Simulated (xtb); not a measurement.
C2H7N, charge -1, doublet, at the geometry of the source list (a state made from the parent by changing its charge; the spin is typed, not shown lowest). Base run: GFN1-xTB run with xtb.

Here is a job for xtb.
```
$ xtb mol.xyz --gfn 1 --chrg -1 --uhf 1 --json

# file mol.xyz
10

C      1.18970000     0.18650000     0.13320000
N     -0.00830000     0.19880000    -0.68070000
C     -1.20580000    -0.08280000     0.08390000
H      1.35830000    -0.76830000     0.65570000
H      1.10620000     0.97390000     0.88260000
H      2.04980000     0.39670000    -0.49920000
H      0.08390000    -0.48530000    -1.42740000
H     -1.17930000    -1.05360000     0.60350000
H     -2.06480000    -0.06590000    -0.58390000
H     -1.32970000     0.70000000     0.83240000
```

Variants of this job, named by their change:

```json
[
 {"change": "base", "ΔE vs base (kcal/mol)": "0.000", "SCF cycles": "15"},
 {"change": "charge = 1; multiplicity = 2", "ΔE vs base (kcal/mol)": "343.4", "SCF cycles": "9"},
 {"change": "charge = 0; multiplicity = 1", "ΔE vs base (kcal/mol)": "5.34", "SCF cycles": "8"},
 {"change": "charge = -1; multiplicity = 6", "ΔE vs base (kcal/mol)": "431.2", "SCF cycles": "15"},
 {"change": "charge = -2; multiplicity = 1", "ΔE vs base (kcal/mol)": "141.6", "SCF cycles": "23"},
 {"change": "charge = 0; multiplicity = 3", "ΔE vs base (kcal/mol)": "191.4", "SCF cycles": "22"},
 {"change": "charge = -1; multiplicity = 4", "ΔE vs base (kcal/mol)": "186.5", "SCF cycles": "37"}
]
```

All states are at the same geometry, so the differences are vertical. In GFN-xTB differences between charges lack an empirical shift and aren't ionisation energies, and spin states lack spin polarisation.
